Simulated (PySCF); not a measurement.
Indirect couplings

Bonds (- single, = double, # triple, : aromatic): O1-C2 1.338 Å, C2-F3 1.337 Å, C2-F4 1.318 Å, C2-F5 1.337 Å. O1 carries H6.

Couplings: B3LYP/pcJ-1 in PySCF 2.14.0 with density-fitted response routines, geometry PBE0-D3(BJ)/def2-SVP; gas phase, one conformer, non-relativistic. Couplings are averaged over pairs made equivalent by symmetry, fast rotation or ring inversion, so a value needn't be that of the named pair in this geometry, while other rotamers aren't included; one pair stands for each set, and the list holds those of at least 1.5 Hz over up to four bonds. One-bond C–F couplings come out tens of Hz too large with common functionals.

Isotopes: ¹³C, ¹⁹F, ¹⁷O, ¹H. Couplings to quadrupolar nuclei such as 17O and 33S are rarely resolved in practice.

```json
{"pair": "O1, C2", "bonds": "1", "J (Hz)": "?"}
{"pair": "O1, H6", "bonds": "1", "J (Hz)": "-83.6"}
{"pair": "C2, F3", "bonds": "1", "J (Hz)": "-334.7"}
{"pair": "O1, F3", "bonds": "2", "J (Hz)": "-11.1"}
{"pair": "C2, H6", "bonds": "2", "J (Hz)": "-2.9"}
{"pair": "F3, H6", "bonds": "3", "J (Hz)": "?"}
```

Problem. Estimate the withheld couplings, with signs.

Solution. 
- ¹J(O1,C2) = 17.1 Hz (bond length 1.338 Å)
- ³J(F3,H6) = 8.9 Hz (mean over equivalent pairs that range from -3.1 to 32.5 Hz in this conformer)

Timing: the B3LYP/pcJ-1 indirect spin-spin coupling run behind this (6 atoms in its input) needed 16 s of wall time on one thread of Arm Neoverse N1, with a peak memory of 0.59 GiB. The host was shared, so the time is rough.
